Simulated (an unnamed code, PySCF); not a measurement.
A calculation on zinc-blende AlN (metastable phase) returned lattice constant a 4.374 Å, bulk modulus 212 GPa, cohesive energy 5.84 eV/atom.

Task: Which level of theory produced these numbers?
(A) MP2 (PySCF)
(B) PBEsol (unnamed code)
(C) rVV10 (unnamed code)
(D) CCSD (PySCF)

Result: D, CCSD (PySCF)

The others give: rVV10 4.411 Å, 190 GPa, 5.82 eV/atom; PBEsol 4.378 Å, 200 GPa, 6.07 eV/atom; MP2 4.388 Å, 205 GPa, 6.24 eV/atom.

Unless a cell is named, each level is at its own relaxed cell (CCSD 10.46, MP2 10.56, PBEsol 10.49, rVV10 10.73 Å³/atom).

The unnamed code's density-functional and Hartree–Fock values are scalar-relativistic unless marked +SOC, with PAW data made under PBE.
